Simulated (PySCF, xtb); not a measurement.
trifluoromethane (CHF3), SMILES FC(F)F.

Harmonic wavenumbers (cm⁻¹) from xtb 6.7.1 with GFN2-xTB at its own minimum, in rising order: 450, 450, 618, 1055, 1089, 1089, 1244, 1244, 2896.

Question: What does PySCF 2.14.0 with PBE-D3(BJ)/def2-TZVP give at its own minimum? (Estimate from the structure and the level; the computed values follow.)

Answer: 482, 482, 669, 1092, 1092, 1094, 1328, 1328, 3031. Paired by order, the mean absolute difference is 51 cm⁻¹ and the zero-point energies are 14.5 and 15.1 kcal/mol.
